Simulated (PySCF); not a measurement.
## Calibrating a computed gas-phase acidity (ΔG)

These are calculated values, ωB97X-D3(BJ)/ma-def2-TZVP in PySCF (grid level 2) at geometries from PBE0-D3(BJ)/ma-def2-SVP. ωB97X-D3(BJ) is ωB97X-V with D3(BJ) in place of VV10. Zero-point and thermal terms (298.15 K, 1 bar) come from unscaled PBE0-D3(BJ)/ma-def2-SVP harmonic frequencies, with soft modes damped to free rotors in the entropy.

```json
{"molecule": "oxalic acid, `O=C(O)C(=O)O` (C2H2O4)", "computed / kJ/mol": "1345", "measured / kJ/mol": "1323"}
{"molecule": "`C=CC(=O)O` (C3H4O2)", "computed / kJ/mol": "1413", "measured / kJ/mol": "1411"}
{"molecule": "ethylene glycol, `OCCO` (C2H6O2)", "computed / kJ/mol": "1504", "measured / kJ/mol": "?"}
{"molecule": "propionaldehyde, `CCC=O` (C3H6O)", "computed / kJ/mol": "1515", "measured / kJ/mol": "1502"}
{"molecule": "methyl acetate, `COC(C)=O` (C3H6O2)", "computed / kJ/mol": "1546", "measured / kJ/mol": "1528"}
{"molecule": "`COC` (C2H6O)", "computed / kJ/mol": "1703", "measured / kJ/mol": "1666"}
```

Question: Fit a straight line to the complete rows and predict the measured value of `OCCO` (C2H6O2).

Answer: measured = 72.7 + 0.9394·computed (5 points, rms 9 kJ/mol, correlation 0.997). At 1504 this gives 1486 kJ/mol; the measured value is 1510 kJ/mol, so the fit is off by 24.

Measured values: NIST Chemistry WebBook, evaluated or the median of agreeing entries.

dimethyl ether: the gap is larger than usual, and may come from another state, site, conformer or species, from the functional or basis, or from an outlying measurement.

(ethylene glycol) Run with `OMP_NUM_THREADS=1 python redox_run.py task.json out` on 1 thread of Arm Neoverse V1, a shared host. Structures, frequencies and single points: 12 min of wall time.
